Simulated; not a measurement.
Species: C5H5N, SMILES `c1ccncc1` with one electron removed (charge 1, multiplicity 2).

Give a relaxed geometry from PBE0-D3(BJ)/def2-TZVP.

the end point of this relaxation (outside a Z-matrix the atoms follow the SMILES, hydrogens last).
Z-matrix (Å, degrees):
```
C
H 1 1.0844
C 1 1.3872 2 119.42
H 3 1.0835 1 122.77 2 0.00
C 1 1.3872 2 119.42 3 180.00
H 5 1.0835 1 122.77 2 0.00
C 3 1.3952 4 118.43 1 180.00
N 7 1.3018 3 114.22 4 -180.00
C 8 1.3018 7 132.82 3 0.00
H 7 1.0855 8 120.41 9 180.00
H 9 1.0855 8 120.41 7 180.00
```
